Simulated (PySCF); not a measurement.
Ligand series Pt(CO)3L. Isolated molecules, 0 K electronic values unless said otherwise. One relaxed conformer stands for each flexible species; it need not be the lowest. Multiplicities are imposed; where one is given, others were not computed. Strings in code marks are SMILES.

The HOMO–LUMO gap from two functionals at the same geometries (TPSS-D3(BJ)/def2-SVP), both in PySCF: PBE-D3(BJ)/def2-TZVP and TPSSh-D3(BJ)/def2-TZVP. 

| species | PBE-D3(BJ)/def2-TZVP (eV) | TPSSh-D3(BJ)/def2-TZVP (eV) |
|---|---|---|
| L = CO ([Pt(CO)4]) | 4.43 | 5.47 |
| L = H2O ([Pt(CO)3(H2O)]) | 2.96 | 3.88 |
| ligand removed | 2.97 | 3.86 |
| free ligand CNH (`[NH+]#[C-]`) | 6.71 | 8.25 |
| free ligand CS (`[C-]#[S+]`) | 3.97 | 5.27 |
| free ligand C2H2 (`C#C`) | 6.79 | 7.94 |

Over these rows, drawn at random from the members with no instability flagged (it was tested for open shells, ions and some series alone), PBE minus TPSSh-D3(BJ): mean -1.14 eV, from -1.54 eV to -0.89 eV.
